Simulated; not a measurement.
Compare A (`CC1=C(N)C1`) with its isomer B (`CCCC#N`).

Isolated molecules relaxed with PBE0-D4/def2-TZVP; ΔE leaves out vibrations. CCSD(T)/CBS is the MP2 limit (def2-TZVPP, def2-QZVPP) plus CCSD(T) − MP2 in def2-TZVPP, frozen cores. DFT in def2-TZVPP. B3LYP here is the variant with VWN-RPA as its local correlation; programs differ in this. One conformer a species, not always the lowest.

A:

Z-matrix (Å, degrees):
```
C
C 1 1.469
H 1 1.092 2 111.3
H 1 1.095 2 111.1 3 -120.4
H 1 1.095 2 111.3 3 120.6
C 2 1.294 1 153.3 3 4.9
C 2 1.509 1 143.4 3 177.8
N 6 1.360 2 152.9 1 3.8
H 7 1.096 2 120.2 1 78.1
H 7 1.096 2 120.0 1 -70.8
H 8 1.008 6 116.2 2 -24.9
H 8 1.007 6 115.3 2 -161.2
```

B:

```xyz
12

C    -1.263    0.599    0.790
C     0.050   -0.131    0.584
C     0.474   -0.123   -0.886
C     1.731   -0.817   -1.110
N     2.727   -1.370   -1.264
H    -1.556    0.587    1.841
H    -2.070    0.137    0.215
H    -1.189    1.645    0.477
H     0.840    0.329    1.183
H    -0.033   -1.167    0.923
H    -0.294   -0.595   -1.507
H     0.581    0.906   -1.245
```

Q: Which isomer does CCSD(T)/CBS put lower? Give the gap. (An estimate is asked.)

A: the program gave: B, by 210.1 kJ/mol.

Q: Give E(B) − E(A) in kJ/mol with HF/def2-TZVPP, CCSD(T)/def2-TZVPP, r2SCAN-D4, PBE0-D4, PBE-D4, B3LYP-D4, BLYP-D4. (Best estimate.)

A: The calculation gave: HF/def2-TZVPP -237.0, CCSD(T)/def2-TZVPP -218.7, r2SCAN-D4 -183.8, PBE0-D4 -171.6, PBE-D4 -167.9, B3LYP-D4 -195.6, BLYP-D4 -196.5. None reverses the order clearly.

Q: Does the order hold for the free energy at 298.15 K (harmonic terms from PBE0-D4)? (Best estimate.)

A: The calculation gave: Yes: G(B) − G(A) = -209.0 kJ/mol, for one conformer each.

Largest T1 diagnostic: 0.011.

From PBE to PBE0 (25 % exact exchange), in def2-TZVPP and without D4, E(B) − E(A) moves by −3.6 kJ/mol. In def2-TZVPP, CCSD(T) changes the Hartree–Fock value by +18.3 kJ/mol (the triples alone add +2.4 kJ/mol) and MP2 changes it by +23.5 kJ/mol.

Wall-clock times of runs on species here (12 atoms): BLYP-D4/def2-TZVPP single point (2 runs), 2 to 2.1 s each; PBE0-D4/def2-TZVPP single point (2 runs), 2.6 to 2.7 s each; B3LYP-D4/def2-TZVPP single point (2 runs), 4.1 to 4.3 s each; PBE0-D4/def2-TZVP relaxation (2 runs), 19 to 20 s each; MP2/def2-QZVPP single point (2 runs), 24 to 36 s each; CCSD(T)/def2-TZVPP single point (2 runs), 2.6 to 2.7 min each. They ran on 4 threads of Arm Neoverse V1. The hosts were shared, so the times are rough. The program was a development build.
